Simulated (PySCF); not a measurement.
Task: Give a GFN2-xTB geometry of `[CH2]C(Cl)Cl` [radical]. (Doublet state.)

Result: 
Z-matrix in Å and degrees, rows numbered from 1:
```
C 
C   1  1.4228
Cl  2  1.7615  1  114.29
Cl  2  1.9109  1  107.48  3  -117.70
H   1  1.0734  2  120.60  3    31.76
H   1  1.0733  2  119.57  3  -158.56
H   2  1.0887  1  116.09  3   129.15
```

C1 (carbon bonded to C and 2 H) is almost planar (angles 120.6°, 119.6° and 119.0°, sum 359.2°, 0.06 Å off the plane of its three neighbours). The C–Cl distances run from 1.762 Å (C2–Cl3, drawn single) to 1.911 Å (C2–Cl4, drawn single), a spread of 0.149 Å.

The geometry is computed with GFN2-xTB (gas phase). This method treats the open shell by occupation alone, without spin polarisation.

No frequency check. Torsions: H–C1–C2–Cl3 32° and -159°.


Task: What does the PBE0-D3(BJ)/def2-SVP structure of `NN` (N2H4) look like in three dimensions?

Result: 
Z-matrix in Å and degrees, rows numbered from 1:
```
N 
N   1  1.4017
H   1  1.0170  2  109.01
H   1  1.0208  2  113.54  3   119.85
H   2  1.0170  1  109.01  3   150.22
H   2  1.0208  1  113.54  3   -89.93
```

N1 (hydrazine nitrogen) is pyramidal (angles 113.5°, 109.0° and 107.5°, sum 330.1°, 0.36 Å off the plane of its three neighbours).

The calculation used PBE0-D3(BJ)/def2-SVP geometry optimisation, gas phase in PySCF 2.14.0.

Point group: C2 (tolerance 0.08 Å). Not checked by PBE0-D3(BJ)/def2-SVP frequencies. One conformer, not necessarily the lowest (H–N1–N2–H 150° and -90°).


Task: What does the GFN2-xTB structure of `C(Cl)(=C(Cl)Cl)Cl` look like in three dimensions?

Result: 
```
atom  x, y, z in Å
Cl1   -2.025   -0.696   -0.039
C2    -0.610    0.267   -0.070
Cl3   -0.849    1.949   -0.284
C4     0.611   -0.265    0.064
Cl5    0.850   -1.947    0.278
Cl6    2.027    0.695    0.029
```

Orientation and origin are arbitrary. Atoms count from 1 in this order. The 6 heavy atoms lie in one plane (0.001 Å rms). All 4 C–Cl bonds measure 1.712 Å.

Bonds between heavy atoms (Å): Cl1–C2 1.712, C2–Cl3 1.712, C2=C4 1.338, C4–Cl5 1.712, C4–Cl6 1.712.

Structure optimised with GFN2-xTB, isolated species.

Point group: D2h (every atom within 0.08 Å of its image). Whether it is a minimum is left open (no frequencies).

All values are computed, not measured.

Run times: 3 timed runs behind this (inputs of 6 to 7 atoms) needed 2.3 to 16 s of wall time each, on one thread (processor not recorded). Among them: PBE0-D3(BJ)/def2-SVP geometry optimisation, 2.3 s.
